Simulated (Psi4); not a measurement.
Here is a job for Psi4: the neutral 4-pyridyl radical, held at the GFN2-xTB geometry of its anion, not relaxed as a radical.
```
memory 2 GB

molecule {
0 2
N    -0.00257057    0.00016295    1.38395379
C     0.00286033   -0.00018132   -1.53995306
C     0.01440886    1.12439782    0.66353930
C    -0.01687418   -1.12424154    0.66374596
C    -0.01481043   -1.15986852   -0.71297161
C     0.01745938    1.15970060   -0.71318479
H     0.02606951    2.04296628    1.26508679
H    -0.03076978   -2.04266832    1.26546228
H    -0.02765064   -2.14691273   -1.19244289
H     0.03208109    2.14663188   -1.19283749
}

set {
  basis 6-31g*
  reference uks
}

energy('tpss')
print_variables()
```

Question: What is the computed dipole moment (TPSS/6-31G* (Psi4))?

Answer: 0.92 D

Question: What is the computed number of basis functions (TPSS/6-31G*)?

Answer: 98

These values belong to the state on which the SCF converged, which isn't shown to be the lowest.

Question: Roughly what does it cost on one core?

Answer: very roughly 30 core-seconds.
